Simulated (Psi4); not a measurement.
C$_{2}$H$_{4}$Cl (SMILES [CH2-]CCl), charge -1, singlet, at the geometry of the source list (a gas-phase anion, which may not be bound at this level); Psi4 with MP3/def2-SVP.

Input for Psi4:
```
memory 2 GB

molecule mol {
-1 1
  C    -0.524401    0.298022    0.000000
  C     0.981426    0.138218    0.000000
  Cl   -1.347954   -1.289584    0.000000
  H    -0.869380    0.832035    0.885248
  H    -0.869380    0.832035   -0.885248
  H     1.314845   -0.405364    0.885398
  H     1.314845   -0.405364   -0.885398
}

set basis def2-svp
set reference rhf
set freeze_core true

energy('mp3')
print_variables()
```

It wrote (shortened):

```
    Information: MP3 default algorithm changed to DF in August 2020. Use `set mp_type conv` for previous behavior.
    For method 'MP3', SCF Algorithm Type (re)set to DISK_DF.

   => Loading Basis Set <=

    Name: DEF2-SVP
    Role: ORBITAL
    Keyword: BASIS

         ---------------------------------------------------------
                                   SCF
               by Justin Turney, Rob Parrish, Andy Simmonett
                          and Daniel G. A. Smith
                              RHF Reference
         ---------------------------------------------------------

  ==> Geometry <==

    Molecular point group: cs
    Full point group: Cs

    Geometry (in Angstrom), charge = -1, multiplicity = 1:

       Center              X                  Y                   Z               Mass
    ------------   -----------------  -----------------  -----------------  -----------------
         C            0.122489546670     0.917074045881     0.000000000000    12.000000000000
         C            1.628316546670     0.757270045881     0.000000000000    12.000000000000
         CL          -0.701063453330    -0.670531954119     0.000000000000    34.968852682000
         H           -0.222489453330     1.451087045881     0.885248000000     1.007825032230
         H           -0.222489453330     1.451087045881    -0.885248000000     1.007825032230
         H            1.961735546670     0.213688045881     0.885398000000     1.007825032230
         H            1.961735546670     0.213688045881    -0.885398000000     1.007825032230

  Running in cs symmetry.

  Rotational constants: A =      1.05848  B =      0.19958  C =      0.17920 [cm^-1]
  Rotational constants: A =  31732.54986  B =   5983.19112  C =   5372.18740 [MHz]
  Nuclear repulsion =   95.176472004428746

  Charge       = -1
  Multiplicity = 1
  Electrons    = 34
  Nalpha       = 17
  Nbeta        = 17

  ==> Algorithm <==

  SCF Algorithm Type is DISK_DF.
  DIIS enabled.
  MOM disabled.
  Fractional occupation disabled.
  Guess Type is SAD.
  Energy threshold   = 1.00e-08
  Density threshold  = 1.00e-08
  Integral threshold = 1.00e-12

  ==> Primary Basis <==

  Basis Set: DEF2-SVP
    Blend: DEF2-SVP
    Number of shells: 32
    Number of basis functions: 66
    Number of Cartesian functions: 69
    Spherical Harmonics?: true
    Max angular momentum: 2

   => Loading Basis Set <=

    Name: (DEF2-SVP AUX)
    Role: JKFIT
    Keyword: DF_BASIS_SCF

  ==> Integral Setup <==

[...]
  @DF-RHF Final Energy:  -537.26062278392351
    Total Energy =                       -537.2606227839235089
  DIE_IF_NOT_CONVERGED          => (empty)
[...]
  ZORA_RADIAL_POINTS            => (empty)
  ZORA_SPHERICAL_POINTS         => (empty)

	For this residual convergence, default PCG convergence is:     1.00e-07
	For this energy convergence, default residual convergence is:     3.16e-07

 ==============================================================================
 ==============================================================================
 ==============================================================================

                     DF-MP3
              Program Written by Ugur Bozkaya
              Latest Revision September 9, 2017

 ==============================================================================
 ==============================================================================
 ==============================================================================

	MO spaces...

	 FC   OCC   VIR   FV
	----------------------
	  7   10    49    0

	Number of basis functions in the DF-CC basis: 214

	Total memory requirement for DF+CC int:     12.21 MB

	Computing DF-MP2 energy ...
	=======================================================================
	Nuclear Repulsion Energy (a.u.)    :    95.17647200442875
	DF-HF Energy (a.u.)                :  -537.26062278392351
	REF Energy (a.u.)                  :  -537.26062278392351
	DF-MP2 Correlation Energy (a.u.)   :    -0.42837096669010
	DF-MP2 Total Energy (a.u.)         :  -537.68899375061358
	=======================================================================

	=======================================================================
	================ MP3 FINAL RESULTS ====================================
	=======================================================================
	Nuclear Repulsion Energy (a.u.)    :    95.17647200442875
	SCF Energy (a.u.)                  :  -537.26062278392351
	REF Energy (a.u.)                  :  -537.26062278392351
	3rd Order Energy (a.u.)            :    -0.03327024904343
	DF-MP2.5 Correlation Energy (a.u.) :    -0.44500609121178
	DF-MP2.5 Total Energy (a.u.)       :  -537.70562887513529
	DF-MP3 Correlation Energy (a.u.)   :    -0.46164121573350
	DF-MP3 Total Energy (a.u.)         :  -537.72226399965700
	=======================================================================

  Variable Map:
  ----------------------------------------------------------------------------
[...]
  Array Variable Map:
  ----------------------------------------------------------------------------
[...]
[...]
```
